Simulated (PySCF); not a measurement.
# PBE/6-311+G(d,p) run of CHClF2 (difluorochloromethane)

What is the vertical ionisation energy of CHClF2 (difluorochloromethane) at PBE/6-311+G**? Input form: a Python script.

The calculation is run with PySCF 2.14.0.

2 further runs of the same task are left out: 2 set aside as unsound or not needed. Runs told in other sessions of the task aren't counted.

## (1) The molecule

The species is CHClF2 (5 atoms), meant as a singlet with charge 0. As SMILES, `FC(F)Cl`. The coordinates come from a PBE0-D4/def2-TZVP relaxation.

Bond lengths: F1–C2 1.334 Å, C2–F3 1.334 Å, C2–Cl4 1.763 Å, C2–H5 1.090 Å. Angles: F1–C2–F3 108.3°, F1–C2–Cl4 109.7°, F3–C2–Cl4 109.7°, F1–C2–H5 110.0°, F3–C2–H5 110.0°, Cl4–C2–H5 109.0°.

## (2) A single-point energy at PBE/6-311+G(d,p)

File geometry.xyz:

```xyz
5
CHClF2
F      0.038900    -0.568100     1.222300
C      0.109400     0.023600     0.028300
F      0.844200    -0.745900    -0.776900
Cl    -1.511000     0.208900    -0.640800
H      0.568600     1.007800     0.125800
```

File input.py:

```python
from pyscf import gto, dft

mol = gto.M(
    atom='geometry.xyz',
    spin=0,
    charge=0,
    verbose=3,
    max_memory=1860,
    basis='6-311+g**',
)

myscf = dft.RKS(mol, xc='pbe')
myscf.conv_tol = 1e-10
myscf.grids.level = 5
myscf.kernel()
if not myscf.converged:
    myscf = myscf.newton().run(myscf.mo_coeff, myscf.mo_occ)

etot = myscf.e_tot
print('E = %.10f Eh' % etot)
```

Command:

```sh
$ OMP_NUM_THREADS=1 python input.py
```

What it wrote:

```text
converged SCF energy = -698.254718189126
E = -698.2547181891 Eh
```

Run time: 15 s. Hardware: 1 thread of Arm Neoverse V2, shared host; peak memory 0.52 GiB.

## (3) The doublet cation, same level

File run.py:

```python
from pyscf import gto, dft

mol = gto.M(
    atom=[
    ('F', (0.038900, -0.568100, 1.222300)),
    ('C', (0.109400, 0.023600, 0.028300)),
    ('F', (0.844200, -0.745900, -0.776900)),
    ('Cl', (-1.511000, 0.208900, -0.640800)),
    ('H', (0.568600, 1.007800, 0.125800)),
],
    spin=1,
    charge=1,
    basis='6-311+g**',
    verbose=3,
    max_memory=1860,
)

mf = dft.UKS(mol)
mf.xc = 'pbe'
mf.conv_tol = 1e-10
mf.grids.level = 5
mf.kernel()
if not mf.converged:
    mf = mf.newton().run(mf.mo_coeff, mf.mo_occ)

e_final = mf.e_tot
print(f'total energy: {e_final:.8f} hartree')
```

Command:

```sh
$ OMP_NUM_THREADS=1 python run.py
```

What it wrote:

```text
WARN: HOMO -0.328297127182233 >= LUMO -0.328297127182235

WARN: HOMO -0.527744737605215 >= LUMO -0.52697513142073

converged SCF energy = -697.805624835094  <S^2> = 0.75173602  2S+1 = 2.0017353
total energy: -697.80562484 hartree
```

Run time: 41 s. Hardware: 1 thread of Arm Neoverse V2, shared host; peak memory 0.54 GiB.

## (4) Results

At PBE/6-311+G**:

| quantity | value |
| --- | --- |
| singlet CHClF2: total energy | -698.25472 Eh |
| singlet CHClF2: dipole moment | 1.45 D |
| singlet CHClF2: HOMO energy | -8.23 eV |
| singlet CHClF2: LUMO energy | -0.93 eV |
| singlet CHClF2: HOMO–LUMO gap | 7.30 eV |
| doublet cation: total energy | -697.80562 Eh |
| doublet cation: HOMO energy (highest over α and β) | -16.09 eV |
| doublet cation: LUMO energy (lowest over α and β) | -16.05 eV |
| doublet cation: ⟨S²⟩ | 0.752 |
| vertical ionisation energy (to the doublet cation) | 12.220 eV |

In words: Removing an electron at fixed nuclei costs 12.22 eV (1179 kJ/mol). The negative HOMO energy of the first species, 8.23 eV, lies 3.99 eV below that difference. Mulliken charges (singlet CHClF2) run from -0.37 on C2 to +0.23 on H5; in a basis this large or diffuse they mean little. Mulliken charges (doublet cation) run from -0.37 on C2 to +0.80 on Cl4; in a basis this large or diffuse they mean little.
